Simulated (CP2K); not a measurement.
**C4H10S (SMILES CC(C)CS) at PBE0/6-31G(d) (spherical functions)**

What is the energy change on altering one bond length of C4H10S at PBE0/6-31G* (spherical functions)? 

The results are computed with CP2K 2026.2.

### Step 1. The molecule

C4H10S: 15 atoms, total charge 0, spin state singlet. As SMILES, `CC(C)CS`. The shape is that of a PBE0-D4/def2-TZVP optimisation. This is one conformer, not always the lowest.

Bond lengths: C1–C2 1.522 Å, C2–C3 1.522 Å, C2–C4 1.524 Å, C4–S5 1.818 Å, C1–H6 1.092 Å, C1–H7 1.095 Å, C1–H8 1.092 Å, C2–H9 1.097 Å, C3–H10 1.093 Å, C3–H11 1.095 Å, C3–H12 1.092 Å, C4–H13 1.091 Å, C4–H14 1.094 Å, S5–H15 1.341 Å. Some angles: C1–C2–C3 110.9°, C1–C2–C4 112.1°, C3–C2–C4 109.4°, C2–C4–S5 110.7°, C1–C2–H9 108.5°, C3–C2–H9 108.3°, C4–C2–H9 107.6°, C2–C1–H6 112.0°, C2–C1–H7 110.5°, C2–C1–H8 110.7°.

### Step 2. A single-point energy at PBE0/6-31G(d) (spherical functions)

File molecule.xyz:

```xyz
15

C     -1.056000    -0.674500     0.878000
C      0.232300    -0.022700     0.397700
C      1.263900    -1.075300     0.015900
C     -0.002200     0.908500    -0.785200
S     -1.078400     2.294700    -0.308900
H     -1.799000     0.064600     1.183900
H     -1.499300    -1.281100     0.081800
H     -0.862800    -1.330600     1.729900
H      0.643000     0.580300     1.217100
H      2.207500    -0.619700    -0.294600
H      0.900500    -1.693400    -0.811100
H      1.472000    -1.739200     0.858200
H      0.951100     1.311200    -1.132100
H     -0.465300     0.354500    -1.606500
H     -0.981000     2.972600    -1.462400
```

File job.inp:

```
&GLOBAL
    PROJECT_NAME job
    RUN_TYPE ENERGY
    PRINT_LEVEL MEDIUM
&END GLOBAL

&FORCE_EVAL
    METHOD Quickstep
    &DFT
        BASIS_SET_FILE_NAME ./6_31gs.basis
        POTENTIAL_FILE_NAME POTENTIAL
        # Quickstep
        &QS
            METHOD GAPW
            EPS_DEFAULT 1.0E-10
        &END QS
        &MGRID
            CUTOFF 280
            REL_CUTOFF 50
            NGRIDS 4
        &END MGRID
        &POISSON
            PERIODIC NONE
            POISSON_SOLVER MULTIPOLE
        &END POISSON
        # SCF settings
        &SCF
            SCF_GUESS ATOMIC
            EPS_SCF 1.0E-07
            MAX_SCF 80
            ADDED_MOS 3
            &DIAGONALIZATION
                ALGORITHM STANDARD
            &END DIAGONALIZATION
            &MIXING
                METHOD DIRECT_P_MIXING
                ALPHA 0.4
            &END MIXING
        &END SCF
        &XC
            &XC_FUNCTIONAL
                &HYB_GGA_XC_PBEH
                &END HYB_GGA_XC_PBEH
            &END XC_FUNCTIONAL
            &HF
                FRACTION 0.25
                &SCREENING
                    EPS_SCHWARZ 1.0E-10
                &END SCREENING
                &MEMORY
                    MAX_MEMORY 1050
                &END MEMORY
            &END HF
        &END XC
        &PRINT
            &MOMENTS
                PERIODIC F
                REFERENCE COM
                MAX_MOMENT 1
            &END MOMENTS
            &MO ON
                ENERGIES T
                OCCUPATION_NUMBERS T
                NDIGITS 6
                &EACH
                    QS_SCF 0
                &END EACH
                ADD_LAST NUMERIC
            &END MO
            &LOWDIN ON
            &END LOWDIN
            &HIRSHFELD OFF
            &END HIRSHFELD
            &MO_MOLDEN ON
                NDIGITS 8
            &END MO_MOLDEN
        &END PRINT
    &END DFT
    &SUBSYS
        # vacuum box
        &CELL
            ABC 11 11.7 10.3
            PERIODIC NONE
        &END CELL
        &TOPOLOGY
            COORD_FILE_NAME molecule.xyz
            COORD_FILE_FORMAT XYZ
            &CENTER_COORDINATES
            &END CENTER_COORDINATES
        &END TOPOLOGY
        &KIND C
            BASIS_SET 6-31Gs
            POTENTIAL ALL
            LEBEDEV_GRID 194
            RADIAL_GRID 100
        &END KIND
        &KIND S
            BASIS_SET 6-31Gs
            POTENTIAL ALL
            LEBEDEV_GRID 194
            RADIAL_GRID 100
        &END KIND
        &KIND H
            BASIS_SET 6-31Gs
            POTENTIAL ALL
            LEBEDEV_GRID 194
            RADIAL_GRID 100
        &END KIND
    &END SUBSYS
&END FORCE_EVAL
```

On the command line:

```
$ OMP_NUM_THREADS=1 cp2k.psmp -i job.inp > job.out 2>&1
```

The log of the run:

```text
CP2K| version string:                                       CP2K version 2026.2
[...]
 GLOBAL| Method name                                                        CP2K
[...]
 GLOBAL| Run type                                                         ENERGY
[...]
 DFT| Spin restricted Kohn-Sham (RKS) calculation                            RKS
 DFT| Multiplicity                                                             1
[...]
 DFT| Charge                                                                   0
[...]
 FUNCTIONAL| HYB_GGA_XC_PBEH:
[...]
 QS| Method:                                                                GAPW
[...]
 QS| Density cutoff [a.u.]:                                                140.0
[...]
 QS| Relative density cutoff [a.u.]:                                        25.0
[...]
                             - Atoms:                                         15
[...]
                             - Spherical basis functions:                     94
[...]
 Number of electrons:                                                         50
[...]
     1 P_Mix/Diag. 0.40E+00   10.0     0.44953761      -557.2131836307 -5.57E+02
[...]
    14 DIIS/Diag.  0.95E-07    4.0     0.00000005      -556.2754239946 -5.68E-13
  *** SCF run converged in    14 steps ***
[...]
  Overlap energy of the core charge distribution:               0.00000776356511
  Self energy of the core charge distribution:               -302.49921819373878
  Core Hamiltonian energy:                                   -252.39780674251944
  Hartree energy:                                              89.32551550848636
  Exchange-correlation energy:                                -10.82251928271627
  Hartree-Fock Exchange energy:                               -12.34001670855375
[...]
                     Mulliken Population Analysis
 #  Atom  Element  Kind  Atomic population                           Net charge
       1     C        1          6.522978                             -0.522978
       2     C        1          6.152779                             -0.152779
       3     C        1          6.519419                             -0.519419
       4     C        1          6.472657                             -0.472657
       5     S        2         16.091844                             -0.091844
       6     H        3          0.801425                              0.198575
       7     H        3          0.830336                              0.169664
       8     H        3          0.825404                              0.174596
       9     H        3          0.818161                              0.181839
      10     H        3          0.825578                              0.174422
      11     H        3          0.828641                              0.171359
      12     H        3          0.819856                              0.180144
[...]
  Dipole moment [Debye]
    X=  0.1095853E+01 Y= -0.9579548E+00 Z= -0.1018497E+01  Total=      1.7764874
 ENERGY| Total FORCE_EVAL ( QS ) energy [hartree]           -556.275423994605489
[...]
```

Wall time 68 s (1 thread of Intel Xeon at 2.70GHz, shared host); peak memory 0.81 GiB.

### Step 3. The distorted shape, same level

File gas.inp:

```
&FORCE_EVAL
  METHOD QUICKSTEP
  &DFT
    BASIS_SET_FILE_NAME ./6_31gs.basis
    POTENTIAL_FILE_NAME POTENTIAL
    &QS
      METHOD GAPW
      EPS_DEFAULT 1.0E-10
    &END QS
    &MGRID
      CUTOFF 280
      REL_CUTOFF 50
      NGRIDS 4
    &END MGRID
    &POISSON
      PERIODIC NONE
      POISSON_SOLVER MULTIPOLE
    &END POISSON
    &SCF
      SCF_GUESS ATOMIC
      EPS_SCF 1.0E-07
      MAX_SCF 150
      ADDED_MOS 3
      &DIAGONALIZATION
        ALGORITHM STANDARD
      &END DIAGONALIZATION
      &MIXING
        METHOD DIRECT_P_MIXING
        ALPHA 0.4
      &END MIXING
    &END SCF
    &XC
      &XC_FUNCTIONAL
        &HYB_GGA_XC_PBEH
        &END HYB_GGA_XC_PBEH
      &END XC_FUNCTIONAL
      &HF
        FRACTION 0.25
        &SCREENING
          EPS_SCHWARZ 1.0E-10
        &END SCREENING
        &MEMORY
          MAX_MEMORY 1050
        &END MEMORY
      &END HF
    &END XC
    &PRINT
      &MOMENTS
        PERIODIC F
        REFERENCE COM
        MAX_MOMENT 1
      &END MOMENTS
      &MO ON
        ENERGIES T
        OCCUPATION_NUMBERS T
        NDIGITS 6
        &EACH
          QS_SCF 0
        &END EACH
        ADD_LAST NUMERIC
      &END MO
      &LOWDIN ON
      &END LOWDIN
      &HIRSHFELD OFF
      &END HIRSHFELD
      &MO_MOLDEN ON
        NDIGITS 8
      &END MO_MOLDEN
    &END PRINT
  &END DFT
  &SUBSYS
    &CELL
      ABC 11 11.7 10.3
      PERIODIC NONE
    &END CELL
    &COORD
      C     -1.117604    -0.764949     0.755092
      C      0.170696    -0.113149     0.274792
      C      1.202296    -1.165749    -0.107008
      C     -0.063804     0.818051    -0.908108
      S     -1.140004     2.204251    -0.431808
      H     -1.860604    -0.025849     1.060992
      H     -1.560904    -1.371549    -0.041108
      H     -0.924404    -1.421049     1.606992
      H      0.643000     0.580300     1.217100
      H      2.145896    -0.710149    -0.417508
      H      0.838896    -1.783849    -0.934008
      H      1.410396    -1.829649     0.735292
      H      0.889496     1.220751    -1.255008
      H     -0.526904     0.264051    -1.729408
      H     -1.042604     2.882151    -1.585308
    &END COORD
    &TOPOLOGY
      &CENTER_COORDINATES
      &END CENTER_COORDINATES
    &END TOPOLOGY
    &KIND C
      BASIS_SET 6-31Gs
      POTENTIAL ALL
      LEBEDEV_GRID 194
      RADIAL_GRID 100
    &END KIND
    &KIND S
      BASIS_SET 6-31Gs
      POTENTIAL ALL
      LEBEDEV_GRID 194
      RADIAL_GRID 100
    &END KIND
    &KIND H
      BASIS_SET 6-31Gs
      POTENTIAL ALL
      LEBEDEV_GRID 194
      RADIAL_GRID 100
    &END KIND
  &END SUBSYS
&END FORCE_EVAL

&GLOBAL
  PROJECT_NAME gas
  RUN_TYPE ENERGY
  PRINT_LEVEL MEDIUM
&END GLOBAL
```

On the command line:

```
$ OMP_NUM_THREADS=1 cp2k.psmp -i gas.inp > gas.out 2>&1
```

The log of the run (excerpt; [...] marks lines left out):

```text
CP2K| version string:                                       CP2K version 2026.2
[...]
 GLOBAL| Method name                                                        CP2K
[...]
 GLOBAL| Run type                                                         ENERGY
[...]
 DFT| Spin restricted Kohn-Sham (RKS) calculation                            RKS
 DFT| Multiplicity                                                             1
[...]
 DFT| Charge                                                                   0
[...]
 FUNCTIONAL| HYB_GGA_XC_PBEH:
[...]
 QS| Method:                                                                GAPW
[...]
 QS| Density cutoff [a.u.]:                                                140.0
[...]
 QS| Relative density cutoff [a.u.]:                                        25.0
[...]
                             - Atoms:                                         15
[...]
                             - Spherical basis functions:                     94
[...]
 Number of electrons:                                                         50
[...]
     1 P_Mix/Diag. 0.40E+00    8.5     0.44924493      -557.1386637370 -5.57E+02
[...]
    14 DIIS/Diag.  0.55E-07    4.2     0.00000004      -556.2640466224  2.27E-13
  *** SCF run converged in    14 steps ***
[...]
  Overlap energy of the core charge distribution:               0.00000704173188
  Self energy of the core charge distribution:               -302.49921819373878
  Core Hamiltonian energy:                                   -252.54099001719857
  Hartree energy:                                              89.44375257687339
  Exchange-correlation energy:                                -10.78479580175594
  Hartree-Fock Exchange energy:                               -12.32555990873535
[...]
                     Mulliken Population Analysis
 #  Atom  Element  Kind  Atomic population                           Net charge
       1     C        1          6.517778                             -0.517778
       2     C        1          6.137629                             -0.137629
       3     C        1          6.514148                             -0.514148
       4     C        1          6.466223                             -0.466223
[...]
  Dipole moment [Debye]
    X=  0.1035747E+01 Y= -0.1039243E+01 Z= -0.1124730E+01  Total=      1.8487332
 ENERGY| Total FORCE_EVAL ( QS ) energy [hartree]           -556.264046622398041
[...]
```

Run time: 54 s. Hardware: 1 thread of Intel Xeon at 2.70GHz, shared host; peak memory 0.81 GiB.

### Step 4. Outcome

Level: PBE0/6-31G* (spherical functions).

| quantity | value |
| --- | --- |
| first shape: total energy | -556.27542 Eh |
| first shape: dipole moment | 1.78 D |
| first shape: HOMO energy | -6.57 eV |
| first shape: LUMO energy | 1.10 eV |
| first shape: HOMO–LUMO gap | 7.67 eV |
| distorted shape: total energy | -556.26405 Eh |
| distorted shape: dipole moment | 1.85 D |
| distorted shape: HOMO energy | -6.57 eV |
| distorted shape: LUMO energy | 1.07 eV |
| distorted shape: HOMO–LUMO gap | 7.64 eV |
| energy change with the C2–H9 bond stretched from 1.097 to 1.262 Å | 0.310 eV |

What this shows: With the C2–H9 bond stretched from 1.097 to 1.262 Å the energy rises by 0.31 eV (7.1 kcal/mol). The first shape isn't relaxed at this level, so the change isn't measured from a minimum.
